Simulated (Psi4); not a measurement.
**H3O+ (oxonium): CCSD(T)/6-311+G(d,p) (sweep point 7)**

Aim: the vertical singlet–triplet gap of H3O+ (oxonium) at CCSD(T)/6-311+G** (sweep point 7), from 2 runs. The job is set up through a Python script.

The results are computed with Psi4 1.11.

## 1. Starting point

H3O+ has 4 atoms, charge +1, and is taken as a singlet. As SMILES, `[OH3+]`. The shape is that of a PBE0-D4/def2-TZVP optimisation.

Bond lengths: O1–H2 0.978 Å, O1–H3 0.978 Å, O1–H4 0.978 Å. Angles: H2–O1–H3 113.0°, H2–O1–H4 113.0°, H3–O1–H4 113.0°.

## 2. A single-point energy at CCSD(T)/6-311+G(d,p) (sweep point 7)

Contents of job.py:

```python
import psi4

psi4.set_memory('1600 MB')
psi4.set_num_threads(1)
psi4.core.set_output_file('output.dat', False)

geom = psi4.geometry("""
1 1
O      0.181970    -0.056700    -0.052760
H      0.219060     0.918440     0.015140
H     -0.408890    -0.368290    -0.767380
H      0.007860    -0.493450     0.805020
symmetry c1
""")

psi4.set_options({
    'puream': True,
    'scf_type': 'pk',
    'num_frozen_docc': 1,
})

result = psi4.energy("ccsd(t)/6-311+G**", molecule=geom)
print(f'ccsd(t)/6-311+G** energy: {result:.10f} Eh')
for k, v in sorted(psi4.core.scalar_variables().items()):
    print(f'{k:45s} {v:18.10f}')
```

On the command line:

```
$ python job.py
```

output.dat:

```text
[...]
  Running in c1 symmetry.
[...]
  Nuclear repulsion =   13.956307360664804
[...]
  Multiplicity = 1
[...]
  Nalpha       = 5
  Nbeta        = 5
[...]
    Number of basis functions: 40
[...]
   @RHF iter   1:   -76.29015358299215    3.06498e-02   7.34250e-03 DIIS/ADIIS
[...]
   @RHF iter  10:   -76.33139651933732   -2.55795e-13   2.05849e-09 DIIS
[...]
    Orbital Energies [Eh]
    ---------------------
    Doubly Occupied:
       1A    -21.001660     2A     -1.800406     3A     -1.137018
       4A     -1.136987     5A     -0.951006
[...]
  @RHF Final Energy:   -76.33139651933732
   => Energetics <=
    Nuclear Repulsion Energy =             13.9563073606648036
    One-Electron Energy =                -128.5212555067981839
    Two-Electron Energy =                  38.2335516267960713
    Total Energy =                        -76.3313965193373036
[...]
 Multipole Moments:
 ------------------------------------------------------------------------------------
     Multipole            Electronic (a.u.)      Nuclear  (a.u.)        Total (a.u.)
 ------------------------------------------------------------------------------------
 L = 1.  Multiply by 2.5417464519 to convert [e a0] to [Debye]
 Dipole X            :         -0.0347233           -0.5737000           -0.6084232
 Dipole Y            :          0.0108476            0.1787591            0.1896067
 Dipole Z            :          0.0100438            0.1663531            0.1763970
 Magnitude           :                                                    0.6612453
[...]
      * MP2 total energy                      =  -76.549723827786849
[...]
      * CCSD total energy                     =  -76.558819608010666
[...]
      * CCSD(T) total energy                  =  -76.563583232122383
```

The script printed:

```text
ccsd(t)/6-311+G** energy: -76.5635832321 Eh
(T) CORRECTION ENERGY                              -0.0047636241
CC D1 DIAGNOSTIC                                    0.0136054630
CC D2 DIAGNOSTIC                                    0.1179156314
CC NEW D1 DIAGNOSTIC                                0.0136054630
CC T1 DIAGNOSTIC                                    0.0070397260
CCSD CORRELATION ENERGY                            -0.2274230887
CCSD DOUBLES ENERGY                                -0.2274230887
CCSD ITERATIONS                                    11.0000000000
CCSD OPPOSITE-SPIN CORRELATION ENERGY              -0.1796585487
CCSD SAME-SPIN CORRELATION ENERGY                  -0.0477645400
CCSD SINGLES ENERGY                                 0.0000000000
CCSD TOTAL ENERGY                                 -76.5588196080
CCSD(T) CORRELATION ENERGY                         -0.2321867128
CCSD(T) TOTAL ENERGY                              -76.5635832321
CURRENT CORRELATION ENERGY                         -0.2321867128
CURRENT ENERGY                                    -76.5635832321
CURRENT REFERENCE ENERGY                          -76.3313965193
DD SOLVATION ENERGY                                 0.0000000000
HF KINETIC ENERGY                                  76.2402348958
HF POTENTIAL ENERGY                              -152.5716314151
HF TOTAL ENERGY                                   -76.3313965193
HF VIRIAL RATIO                                     2.0011957154
MP2 CORRELATION ENERGY                             -0.2183273084
MP2 DOUBLES ENERGY                                 -0.2183273084
MP2 OPPOSITE-SPIN CORRELATION ENERGY               -0.1648751655
MP2 SAME-SPIN CORRELATION ENERGY                   -0.0534521430
MP2 SINGLES ENERGY                                 -0.0000000000
MP2 TOTAL ENERGY                                  -76.5497238278
NUCLEAR REPULSION ENERGY                           13.9563073607
ONE-ELECTRON ENERGY                              -128.5212555068
PCM POLARIZATION ENERGY                             0.0000000000
PE ENERGY                                           0.0000000000
SCF ITERATION ENERGY                              -76.3313965193
SCF ITERATIONS                                     10.0000000000
SCF TOTAL ENERGY                                  -76.3313965193
TWO-ELECTRON ENERGY                                38.2335516268
```

Run time: 3.3 s. Hardware: 1 thread of Intel Xeon at 2.70GHz, shared host; peak memory 0.21 GiB.

## 3. The triplet at the same level

Contents of h3o.py:

```python
import psi4

psi4.set_memory(1600000000)
psi4.set_num_threads(1)
psi4.set_output_file('h3o.out', False)

molecule = psi4.geometry("""
1 3
O      0.181970    -0.056700    -0.052760
H      0.219060     0.918440     0.015140
H     -0.408890    -0.368290    -0.767380
H      0.007860    -0.493450     0.805020
symmetry c1
""")

options = {'basis': '6-311+G**', 'reference': 'uhf', 'puream': True, 'scf_type': 'pk', 'num_frozen_docc': 1, 'maxiter': 100}
psi4.set_options(options)

energy_value, wavefunction = psi4.energy('ccsd(t)', molecule=molecule, return_wfn=True)
print(f'total energy {energy_value:.8f} hartree = {energy_value * 27.211386:.5f} eV')
```

On the command line:

```
$ python h3o.py
```

h3o.out:

```text
[...]
  Running in c1 symmetry.
[...]
  Nuclear repulsion =   13.956307360664804
[...]
  Multiplicity = 3
[...]
  Nalpha       = 6
  Nbeta        = 4
[...]
    Number of basis functions: 40
[...]
   @UHF iter   1:   -75.89391115728628    4.26892e-01   8.18567e-03 ADIIS/DIIS
[...]
   @UHF iter  12:   -75.95294291494388   -1.44951e-12   6.33847e-09 DIIS
[...]
   @S^2 Observed:                2.003805536E+00
[...]
    Orbital Energies [Eh]
    ---------------------
    Alpha Occupied:
       1A    -21.249154     2A     -2.058293     3A     -1.323030
       4A     -1.323006     5A     -1.278735     6A     -0.475655
    Alpha Virtual:
       7A     -0.141787     8A     -0.141779     9A     -0.074927
      10A     -0.029373    11A     -0.029364    12A      0.038120
      13A      0.257124    14A      0.280622    15A      0.280650
      16A      0.669268    17A      0.669287    18A      0.686199
      19A      0.955965    20A      0.956052    21A      1.008752
      22A      1.346317    23A      1.542875    24A      1.545644
      25A      1.545733    26A      1.883793    27A      1.883866
[...]
  @UHF Final Energy:   -75.95294291494388
   => Energetics <=
    Nuclear Repulsion Energy =             13.9563073606648036
    One-Electron Energy =                -126.5205681201745449
    Two-Electron Energy =                  36.6113178445658605
    Total Energy =                        -75.9529429149438755
  UHF NO Occupations:
  HONO-2 :    4  A 1.9983503
  HONO-1 :    5  A 1.0000000
[...]
 Multipole Moments:
 ------------------------------------------------------------------------------------
     Multipole            Electronic (a.u.)      Nuclear  (a.u.)        Total (a.u.)
 ------------------------------------------------------------------------------------
 L = 1.  Multiply by 2.5417464519 to convert [e a0] to [Debye]
 Dipole X            :          0.5460144           -0.5737000           -0.0276856
 Dipole Y            :         -0.1701930            0.1787591            0.0085661
 Dipole Z            :         -0.1582193            0.1663531            0.0081339
 Magnitude           :                                                    0.0301003
[...]
      * MP2 total energy                      =  -76.135593721834738
[...]
      * CCSD total energy                     =  -76.152419742441040
[...]
      * CCSD(T) total energy                     =  -76.156787062626790
```

The script printed:

```text
total energy -76.15678706 hartree = -2072.33173 eV
```

It took 5.4 s on 1 thread of Intel Xeon at 2.70GHz, shared host; peak memory 0.21 GiB.

## 4. Summary of results

Level: CCSD(T)/6-311+G** (sweep point 7), 1 core orbital frozen.

```
                                                           quantity         value
                                              singlet: total energy  -76.56358 Eh
                       singlet: HOMO energy (Hartree–Fock orbitals)     -25.88 eV
                       singlet: LUMO energy (Hartree–Fock orbitals)      -3.92 eV
                     singlet: HOMO–LUMO gap (Hartree–Fock orbitals)      21.96 eV
                singlet: correlation energy (1 core orbital frozen)    -232.2 mEh
                                            singlet: (T) correction     -4.76 mEh
                                             singlet: T1 diagnostic         0.007
                                              triplet: total energy  -76.15679 Eh
triplet: HOMO energy (Hartree–Fock orbitals) (highest over α and β)     -12.94 eV
 triplet: LUMO energy (Hartree–Fock orbitals) (lowest over α and β)     -11.84 eV
                triplet: correlation energy (1 core orbital frozen)    -203.8 mEh
                                            triplet: (T) correction     -4.37 mEh
                         triplet: ⟨S²⟩ of the reference determinant         2.004
                                             triplet: T1 diagnostic         0.014
                   vertical energy of the triplet above the singlet     11.069 eV
```

At this shape the triplet lies 11.07 eV (255 kcal/mol) above the singlet. The triples (singlet) make up 2.1 % of the correlation energy. The triples (triplet) make up 2.1 % of the correlation energy.
